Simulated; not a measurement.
System: CH$_{5}$Si, charge 0, doublet. CH5Si (SMILES [CH2][SiH3], doublet).
B3LYP-D3(BJ)/def2-TZVP minimum from the program:
```
Si
H 1 1.4823
H 1 1.4830 2 109.47
H 1 1.4878 2 107.84 3 116.74
C 1 1.8421 2 110.29 4 121.63
H 5 1.0839 1 122.71 2 -26.73
H 5 1.0841 6 114.66 1 177.78
```
Charge 0, spin multiplicity 2.

Atomisation energy term by term, kcal/mol (programs: the program). Radicals and triplets start from unrestricted determinants; spin-orbit coupling is neglected. Cores are frozen in correlated methods. Rows without X2C or -DK are non-relativistic. CBS(X,Y): correlation extrapolated as X^-3, Hartree-Fock from the larger set. A bracket is a step between two methods taken in the basis named. '+ core + X2C': CCSD(T) terms for core correlation (cc-pwCVTZ, 1s frozen past Ne) and scalar relativity (cc-pVTZ-DK). For partners of very few electrons the exact lower level stands in for a higher one.

```
term                                                    basis  kcal/mol
-----------------------  ------------------------------------  --------
Hartree-Fock                                  aug-cc-pV(Q+d)Z    408.51
CCSD correlation         CBS(aug-cc-pV(T+d)Z,aug-cc-pV(Q+d)Z)    108.15
(T)                      CBS(aug-cc-pV(T+d)Z,aug-cc-pV(Q+d)Z)      3.68
CCSDT(Q) - CCSD(T)                            aug-cc-pV(D+d)Z      0.26
core correlation                                    cc-pwCVTZ      0.78
scalar relativity                             X2C, cc-pVTZ-DK     -0.85
minus zero-point energy      B3LYP-D3(BJ)/def2-TZVP, harmonic    -29.45
sum: D0                                                           491.1
```
